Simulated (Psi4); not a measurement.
# One shape, several levels: C2HN (SMILES [CH]C#N)

Aim: a comparison of 4 runs (UHF/STO-3G, UHF/cc-pVDZ, UM05-2X-D3(0)/Sadlej-LPol-ds, UMP2/6-31G) of C2HN. 

The results are computed with Psi4 1.11.

8 further runs of the same task are left out: 5 that didn't finish, 3 set aside as unsound or not needed.

### Step 1. The molecule

C2HN: 4 atoms, total charge 0, spin state triplet. SMILES: `[CH]C#N`. The coordinates come from a GFN2-xTB relaxation.

Bond lengths: C1–C2 1.272 Å, C2–N3 1.198 Å, C1–H4 1.050 Å. Angles: C1–C2–N3 179.7°, C2–C1–H4 175.8°.

### Step 2. Energy and forces at UHF/STO-3G (run 1)

File c2hn.xyz:

```xyz
4
C2HN
C      0.557530    -0.360710     0.113220
C     -0.512560     0.297740    -0.082980
N     -1.523420     0.914290    -0.264090
H      1.478450    -0.851310     0.233850
```

File job.py:

```python
import psi4

psi4.set_memory(1600000000)
psi4.set_num_threads(1)
psi4.core.set_output_file('c2hn.out', False)

with open('c2hn.xyz') as f:
    atoms = ''.join(f.readlines()[2:])
mol = psi4.geometry('0 3\n' + atoms + 'symmetry c1')

psi4.set_options({
    'basis': 'STO-3G',
    'reference': 'uhf',
    'puream': True,
    'e_convergence': 1e-09,
    'd_convergence': 1e-08,
    'scf_type': 'pk',
    'maxiter': 200,
})

energy_value, wavefunction = psi4.gradient("hf", return_wfn=True)
print('gradient / Eh bohr^-1')
print(energy_value.np.round(6))
print(f'energy = {wavefunction.energy():.10f} Eh')
```

Run with:

```console
$ python job.py
```

c2hn.out:

```text
[...]
  Running in c1 symmetry.
[...]
  Nuclear repulsion =   47.979472174438129
[...]
  Multiplicity = 3
[...]
  Nalpha       = 11
  Nbeta        = 9
[...]
    Number of basis functions: 16
[...]
   @UHF iter   1:  -128.83784682237541   -1.68624e+00   2.64485e-02 DIIS/ADIIS
[...]
   @UHF iter  15:  -129.02062490176050   -6.25278e-13   8.16884e-09 DIIS
[...]
   @S^2 Observed:                2.438625027E+00
[...]
    Orbital Energies [Eh]
    ---------------------
    Alpha Occupied:
       1A    -15.388753     2A    -11.065324     3A    -11.060418
       4A     -1.217418     5A     -1.002457     6A     -0.702295
       7A     -0.536117     8A     -0.536064     9A     -0.529509
      10A     -0.380290    11A     -0.379932
    Alpha Virtual:
      12A      0.419315    13A      0.421254    14A      0.514133
      15A      0.866990    16A      1.454031
    Beta Occupied:
[...]
  @UHF Final Energy:  -129.02062490176050
   => Energetics <=
    Nuclear Repulsion Energy =             47.9794721744381292
    One-Electron Energy =                -269.7016888053662456
    Two-Electron Energy =                  92.7015917291676317
    Total Energy =                       -129.0206249017604989
  UHF NO Occupations:
  HONO-2 :    9  A 1.8933433
  HONO-1 :   10  A 1.0000000
[...]
  -Total Gradient:
     Atom            X                  Y                   Z
    ------   -----------------  -----------------  -----------------
       1       -0.015149992666     0.012807181359    -0.004975709613
       2       -0.081177081119     0.047510873150    -0.013297400881
       3        0.113878079829    -0.068871418363     0.020059184667
       4       -0.017551006044     0.008553363854    -0.001786074173
[...]
```

On the terminal:

```text
gradient / Eh bohr^-1
[[-0.01515   0.012807 -0.004976]
 [-0.081177  0.047511 -0.013297]
 [ 0.113878 -0.068871  0.020059]
 [-0.017551  0.008553 -0.001786]]
energy = -129.0206249018 Eh
```

Wall time 2.2 s (1 thread of Intel Xeon Platinum 8259CL at 2.50GHz (Skylake/Cascade Lake), shared host); peak memory 0.18 GiB.

### Step 3. Energy and gradient at UHF/cc-pVDZ (run 2)

File run.py:

```python
import psi4

psi4.set_memory(1600000000)
psi4.set_num_threads(1)
psi4.set_output_file('run.log', False)

molecule = psi4.geometry("""
0 3
C      0.557530    -0.360710     0.113220
C     -0.512560     0.297740    -0.082980
N     -1.523420     0.914290    -0.264090
H      1.478450    -0.851310     0.233850
symmetry c1
""")

psi4.set_options({
    'basis': 'cc-pVDZ',
    'reference': 'uhf',
    'puream': True,
    'e_convergence': 1e-09,
    'd_convergence': 1e-08,
    'scf_type': 'pk',
    'maxiter': 200,
})

E, wfn = psi4.gradient("hf", molecule=molecule, return_wfn=True)
psi4.oeprop(wfn, "MULLIKEN_CHARGES", "LOWDIN_CHARGES", "MAYER_INDICES")
print('gradient / Eh bohr^-1')
print(E.np.round(6))
print(f'energy = {wfn.energy():.10f} Eh')
```

Run with:

```console
$ python run.py
```

run.log:

```text
[...]
  Running in c1 symmetry.
[...]
  Nuclear repulsion =   47.979472174438129
[...]
  Multiplicity = 3
[...]
  Nalpha       = 11
  Nbeta        = 9
[...]
    Number of basis functions: 47
[...]
   @UHF iter   1:  -130.59800304827687   -1.00936e+00   5.86288e-03 ADIIS/DIIS
[...]
   @UHF iter  15:  -130.68804668988366   -7.38964e-13   4.56358e-09 DIIS
[...]
   @S^2 Observed:                2.339398431E+00
[...]
  @UHF Final Energy:  -130.68804668988366
   => Energetics <=
    Nuclear Repulsion Energy =             47.9794721744381292
    One-Electron Energy =                -270.7745579377875629
    Two-Electron Energy =                  92.1070390734657849
    Total Energy =                       -130.6880466898836630
  UHF NO Occupations:
  HONO-2 :    9  A 1.9188356
  HONO-1 :   10  A 1.0000000
[...]
  -Total Gradient:
     Atom            X                  Y                   Z
    ------   -----------------  -----------------  -----------------
       1       -0.017251283591     0.012794065483    -0.004532057161
       2       -0.001665212647    -0.000438456344     0.000599875824
       3        0.030416194683    -0.018067177184     0.005168829046
       4       -0.011499698444     0.005711568045    -0.001236647709
[...]
  Mulliken Charges: (a.u.)
   Center  Symbol    Alpha    Beta     Spin     Total
       1     C     3.89927  2.08005  1.81923  0.02068
       2     C     2.40969  3.56178 -1.15208  0.02853
       3     N     4.29257  2.84468  1.44788 -0.13725
       4     H     0.39847  0.51349 -0.11502  0.08805
   Total alpha = 11.00000, Total beta =  9.00000, Total charge = -0.00000
  Lowdin Charges: (a.u.)
   Center  Symbol    Alpha    Beta     Spin     Total
       1     C     3.66167  2.27091  1.39076  0.06742
       2     C     2.78944  3.36985 -0.58041 -0.15929
[...]
```

Standard output:

```text
gradient / Eh bohr^-1
[[-0.017251  0.012794 -0.004532]
 [-0.001665 -0.000438  0.0006  ]
 [ 0.030416 -0.018067  0.005169]
 [-0.0115    0.005712 -0.001237]]
energy = -130.6880466899 Eh
```

Run time: 3.6 s. Hardware: 1 thread of Intel Xeon Platinum 8259CL at 2.50GHz (Skylake/Cascade Lake), shared host; peak memory 0.22 GiB.

Run 3 isn't shown in full; the table further down has it.

### Step 4. A single-point energy at UMP2/6-31G (run 4)

c2hn.xyz is that of step 2.

File c2hn.py:

```python
import psi4

psi4.set_memory(1600000000)
psi4.set_num_threads(1)
psi4.set_output_file('psi4.out', False)

with open('c2hn.xyz') as f:
    atoms = ''.join(f.readlines()[2:])
geom = psi4.geometry('0 3\n' + atoms + 'symmetry c1')

psi4.set_options({
    'basis': '6-31G',
    'reference': 'uhf',
    'puream': True,
    'e_convergence': 1e-09,
    'd_convergence': 1e-08,
    'scf_type': 'pk',
    'num_frozen_docc': 3,
    'mp2_type': 'conv',
    'maxiter': 200,
})

e_tot = psi4.energy("mp2")
print(f'total energy {e_tot:.8f} hartree = {e_tot * 27.211386:.5f} eV')
```

Run with:

```console
$ python c2hn.py
```

psi4.out:

```text
[...]
  Running in c1 symmetry.
[...]
  Nuclear repulsion =   47.979472174438129
[...]
  Multiplicity = 3
[...]
  Nalpha       = 11
  Nbeta        = 9
[...]
    Number of basis functions: 29
[...]
   @UHF iter   1:  -130.52020513002827   -9.24001e-01   1.08606e-02 DIIS/ADIIS
[...]
   @UHF iter  15:  -130.62820631690823   -2.55795e-13   4.79942e-09 DIIS
[...]
   @S^2 Observed:                2.375717189E+00
[...]
  @UHF Final Energy:  -130.62820631690823
   => Energetics <=
    Nuclear Repulsion Energy =             47.9794721744381292
    One-Electron Energy =                -270.5472927961097867
    Two-Electron Energy =                  91.9396143047634240
    Total Energy =                       -130.6282063169082335
  UHF NO Occupations:
  HONO-2 :    9  A 1.9095481
  HONO-1 :   10  A 1.0000000
[...]
 Multipole Moments:
 ------------------------------------------------------------------------------------
     Multipole            Electronic (a.u.)      Nuclear  (a.u.)        Total (a.u.)
 ------------------------------------------------------------------------------------
 L = 1.  Multiply by 2.5417464519 to convert [e a0] to [Debye]
 Dipole X            :         -0.7435951            1.8528567            1.1092617
 Dipole Y            :          0.4237965           -1.0687883           -0.6449918
 Dipole Z            :         -0.1150600            0.2942478            0.1791878
 Magnitude           :                                                    1.2956018
[...]
	SCS-MP2 Total Energy (a.u.)        :  -130.82010825551828
	SOS-MP2 Total Energy (a.u.)        :  -130.80161836726535
	SCSN-MP2 Total Energy (a.u.)       :  -130.72583292688378
[...]
	SOS-PI-MP2 Total Energy (a.u.)     :  -130.83052037565821
[...]
	MP2 Total Energy (a.u.)            :  -130.82818602363133
[...]
```

On the terminal:

```text
total energy -130.82818602 hartree = -3560.01627 eV
```

Wall time 2.3 s (1 thread of Intel Xeon Platinum 8259CL at 2.50GHz (Skylake/Cascade Lake), shared host); peak memory 0.19 GiB.

### Step 5. All runs side by side

| run | level | properties | task | energy (Eh) | dipole moment (D) | HOMO energy (eV) | LUMO energy (eV) | wall time |
| --- | --- | --- | --- | --- | --- | --- | --- | --- |
| 1 | UHF/STO-3G | – | gradient | -129.020625 | 2.58 | -10.34 | 6.55 | 2.2 s |
| 2 | UHF/cc-pVDZ | (mulliken, lowdin, mayer) | gradient | -130.688047 | 3.07 | -11.90 | 2.12 | 3.6 s |
| 3 | UM05-2X-D3(0)/Sadlej-LPol-ds | – | energy | -131.449696 | 3.38 | -9.36 | -2.52 | 80 s |
| 4 | UMP2/6-31G | – | energy | -130.828186 | – | -11.88 | 2.37 | 2.3 s |

### Step 6. Results

| quantity | value |
| --- | --- |
| run 4: total energy | -130.82819 Eh |
| run 4: HOMO energy (Hartree–Fock orbitals) (highest over α and β) | -11.88 eV |
| run 4: LUMO energy (Hartree–Fock orbitals) (lowest over α and β) | 2.37 eV |
| run 4: correlation energy (3 core orbitals frozen) | -200.0 mEh |
| run 4: ⟨S²⟩ of the reference determinant | 2.376 |

Over runs 1, 2, 3 the dipole moment (its size) runs from 2.58 D (UHF/STO-3G) to 3.38 D (UM05-2X-D3(0)/Sadlej-LPol-ds). The two ends differ in method and basis. In run 1 the basis is minimal, so the values are rough. Spin contamination of the reference: run 1 ⟨S²⟩ = 2.44, run 4 ⟨S²⟩ = 2.38, run 2 ⟨S²⟩ = 2.34. All runs together took 88 s, the longest 80 s.
